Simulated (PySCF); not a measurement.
One of the candidates below gave these computed data.

All candidates are C4H7Cl.

| technique | computed result |
| --- | --- |
| Valence photoelectron | vertical ionisation energy: 10.27 eV [ΔSCF B3LYP/def2-SVPD] |
| Triplet | lowest triplet excitation (Tamm–Dancoff): 6.51 eV [TDA B3LYP/def2-SVPD] |
| Rotational structure | rotational constants A, B, C: 11.734, 2.054, 1.890 GHz [PBE0-D3(BJ)/def2-SVP] |
| UV, first state | lowest singlet excitation: 7.11 eV (174 nm, f = 0.010) [TDDFT B3LYP/def2-SVPD] |
| Dipole | 2.24 D [B3LYP/def2-SVPD] |
| Polarisability | 62.3 au [B3LYP/def2-SVPD] |
| UV, strongest line | among the 10 lowest singlet transitions: S7 at 8.00 eV (155 nm, f = 0.056) [TDDFT B3LYP/def2-SVPD] |
| XPS | Cl2p3/2 205.6, C1s 290.9 (×2), C1s 291.1, C1s 292.3, Cl1s 2828.2 eV [ΔSCF SCAN, pcX-2 on the ionised atom, pcseg-1 elsewhere, spin-free X2C, 2p3/2 from a spin–orbit splitting computed afterwards within the 2p shell] |

Gas-phase values; electronic properties from PySCF, density fitting. Levels stand in brackets. One conformer (not necessarily the lowest) at the PBE0-D3(BJ)/def2-SVP geometry, without solvent, vibrations or thermal averaging.

Question: Which candidate is it?
A. `C=C[C@H](C)Cl` (3-chloro-1-butene)
B. `ClCC1CC1` ((chloromethyl)cyclopropane)
C. `C=CCCCl` (4-chloro-1-butene)

Answer: B. It is `ClCC1CC1`. Numbering: `[Cl:1][CH2:2][CH:3]1[CH2:4][CH2:5]1`. Its formula, C4H7Cl, gives 1 degree of unsaturation: 1 ring and 0 π bonds in the structure found. The core levels belong to: Cl2p3/2 205.6 eV, alkyl chlorine [Cl1]; C1s 290.9 eV, three-membered-ring carbon [C4/C5]; C1s 291.1 eV, three-membered-ring carbon [C3]; C1s 292.3 eV, sp3 C–Cl carbon [C2]; Cl1s 2828.2 eV, alkyl chlorine [Cl1]. One atom of each topological class was ionised and stands for its class. The first electron is taken from the HOMO, whose largest Löwdin shares are 0.59 on the alkyl chlorine, 0.14 on a three-membered-ring carbon, 0.09 on a three-membered-ring carbon and 0.07 on the sp3 C–Cl carbon. The optimised geometry has point group C1 and is an asymmetric top.

The others, at the same levels:
- `C=C[C@H](C)Cl` fails: its computed core binding energies are Cl2p3/2 205.5, C1s 290.6, C1s 290.9, C1s 291.0, C1s 292.4, Cl1s 2828.0 eV, rotational constant A is 5.653 GHz (against 11.734 GHz) and smallest rotational constant is 2.033 GHz (against 1.890 GHz).
- `C=CCCCl` fails: its computed core binding energies are Cl2p3/2 205.8, C1s 290.5, C1s 290.9, C1s 291.2, C1s 292.3, Cl1s 2828.4 eV, lowest singlet excitation is 6.66 eV (186 nm, f = 0.137) (against 7.11 eV) and vertical ionisation energy is 9.80 eV (against 10.27 eV).

Each candidate is one conformer, not necessarily the lowest. The conformers computed, where there is a choice (atom-mapped SMILES and torsion angles):
- `[Cl:1][CH2:2][CH:3]1[CH2:4][CH2:5]1`: Cl1–C2–C3–C4 -79°
- `[CH2:1]=[CH:2][C@H:3]([CH3:4])[Cl:5]`: C1–C2–C3–C4 -122°
- `[CH2:1]=[CH:2][CH2:3][CH2:4][Cl:5]`: C1–C2–C3–C4 117°, C2–C3–C4–Cl5 178°

Time and hardware: 7 timed runs behind this (inputs of 12 atoms) took 19 s to 1.8 min of wall time each (median 43 s), on one thread of Arm Neoverse V1 (where recorded). For example: PBE0-D3(BJ)/def2-SVP geometry optimisation (2 runs), 19 to 26 s each; TDDFT B3LYP/def2-SVPD (2 runs), 93 s to 1.8 min each. The times give a sense of scale, and aren't a controlled comparison. Some hosts were shared with other jobs.
